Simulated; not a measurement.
Energy profile

The step: C₂H₄O₂ (CC(=O)O) + H₂O → C₂H₄O₂ (C=C(O)O) + H₂O; bonds formed: H1–O7, O5–H6; bonds broken: H1–C2, H6–O7 (atoms numbered as in the saddle structure below).

```json
{"atom": "H1", "x (Å)": "0.8999", "y (Å)": "0.1625", "z (Å)": "0.7851"}
{"atom": "C2", "x (Å)": "0.4822", "y (Å)": "0.8604", "z (Å)": "-0.4817"}
{"atom": "C3", "x (Å)": "-0.7174", "y (Å)": "0.1348", "z (Å)": "-0.5048"}
{"atom": "O4", "x (Å)": "-1.8641", "y (Å)": "0.7608", "z (Å)": "-0.7409"}
{"atom": "O5", "x (Å)": "-0.7919", "y (Å)": "-1.0970", "z (Å)": "-0.1782"}
{"atom": "H6", "x (Å)": "0.1072", "y (Å)": "-1.2085", "z (Å)": "0.6263"}
{"atom": "O7", "x (Å)": "0.9456", "y (Å)": "-0.8250", "z (Å)": "1.4147"}
{"atom": "H8", "x (Å)": "0.4057", "y (Å)": "1.9269", "z (Å)": "-0.6495"}
{"atom": "H9", "x (Å)": "1.3070", "y (Å)": "0.3763", "z (Å)": "-0.9990"}
{"atom": "H10", "x (Å)": "-2.5751", "y (Å)": "0.1417", "z (Å)": "-0.5235"}
{"atom": "H11", "x (Å)": "1.8007", "y (Å)": "-1.2328", "z (Å)": "1.2515"}
```

Electronic energies by CCSD(T) at an estimated basis limit (MP2 extrapolated from triple and quadruple zeta, plus CCSD(T) − MP2 in triple zeta), on PBE0-D4/def2-TZVP structures; C₂H₆O₃, singlet; no counterpoise correction. Basis: def2-TZVPP and def2-QZVPP; cores frozen in the correlated methods. Extrapolation: Hartree–Fock as exp(−7.88 √X), correlation as X^−2.97.

**Question.** Give the profile in eV, counted from the separated reactants. (Judge from chemistry; the value comes from the calculation.)

**Answer.** The calculation gives:
```json
{"point": "separated: C₂H₄O₂ (linked as [CH3][C]([O])[OH]; H1, C2, C3, O4, O5, H8, H9, H10; singlet) + H₂O (H6, O7, H11; singlet)", "eV": "0.000"}
{"point": "start structure", "eV": "-0.276"}
{"point": "saddle", "eV": "1.820"}
{"point": "end structure", "eV": "0.845"}
{"point": "separated: H₂O (H1, O7, H11; singlet) + C₂H₄O₂ (linked as [CH2][C]([OH])[OH]; C2, C3, O4, O5, H6, H8, H9, H10; singlet)", "eV": "1.151"}
```

The T1 diagnostic stays at or below 0.015.

For scale, one of the runs: CCSD(T)/def2-TZVPP, 239 basis functions, launched by `dft run in.yaml --threads 4 --pin off --events-out ev --progress --plain --max-ram 9574MiB`. Hardware: 4 CPU threads of an Intel Xeon Platinum 8259CL, shared host. Wall time 110 s; peak host memory 5.1 GiB.
